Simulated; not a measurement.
We consider antifluorite Na2Se, described by B3LYP (VWN-RPA form) (plane waves, PAW).

Run with plane-wave cutoff 460 eV, 6×6×6 k mesh, Fermi–Dirac smearing 0.01 eV, scalar-relativistic PAW data made under PBE.

A third-order Birch–Murnaghan fit to the energies gives V0 = 26.761 Å³/atom, B0 = 24.3 GPa, B′ = 4.2.

```json
[
 {"V (Å³/atom)": "25.395", "P (GPa)": "(withheld)"},
 {"V (Å³/atom)": "26.009", "P (GPa)": "(withheld)"},
 {"V (Å³/atom)": "26.731", "P (GPa)": "0.025"},
 {"V (Å³/atom)": "27.400", "P (GPa)": "(withheld)"},
 {"V (Å³/atom)": "28.068", "P (GPa)": "-1.049"}
]
```

Question: Estimate the withheld pressures from this fit; the answers are the runs' own values.

Answer: 
- 25.395, P (GPa): 1.424
- 26.009, P (GPa): 0.735
- 27.400, P (GPa): -0.547

The formula P = (3/2) B0 (x^(7/3) − x^(5/3)) [1 + (3/4)(B′ − 4)(x^(2/3) − 1)] with x = V0/V meets the computed pressures within 0.01 GPa when these rounded values are put in.
